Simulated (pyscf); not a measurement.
Optimised with ωB97X-D3(BJ)/def2-SVP in PySCF.

Task: PBE/def2-TZVP puts the barrier of H₂As–GaH–AsH₂ + SiH₄ -> H₃Si–AsH–GaH–AsH₂ + H₂ (exchange; singlet surface; As–H, H–Si broken, As–Si, H–H formed) at 204.9 kJ/mol and the reaction energy at -18.7 kJ/mol, from the separated reactants. What do r²SCAN/def2-TZVP, B3LYP-D3(BJ)/def2-TZVP, ωB97M-D3(BJ)/def2-TZVP give on the same structures?

Result: r²SCAN: ΔE‡ = 217.7 kJ/mol, ΔE = -22.4 kJ/mol; B3LYP-D3(BJ): ΔE‡ = 241.2 kJ/mol, ΔE = -14.1 kJ/mol; ωB97M-D3(BJ): ΔE‡ = 252.9 kJ/mol, ΔE = -13.0 kJ/mol. PBE's barrier lies under all of them, by 12.9 to 48.1 kJ/mol. Its reaction energy lies among theirs. Low barriers are usual for a GGA, whose delocalisation error favours stretched bonds. On the reactant side the descent ends in a complex (not fully relaxed), 26.0 kJ/mol under the separated species and 253.9 kJ/mol under the saddle at ωB97X-D3(BJ)/def2-TZVP. At the saddle there is also a short Ga–Si contact. At ωB97X-D3(BJ)/def2-TZVP the barrier from the zero used here is 227.9 kJ/mol. The relaxed product H₃Si–AsH–GaH–AsH₂ also has a short Ga–Si contact, across the Si–As–Ga angle; its silicon has no lone pair to give, so this is no ordinary dative bond. One saddle was located; it need not be the lowest between these sides. Elements up to Kr have no core potential and no relativistic terms here.
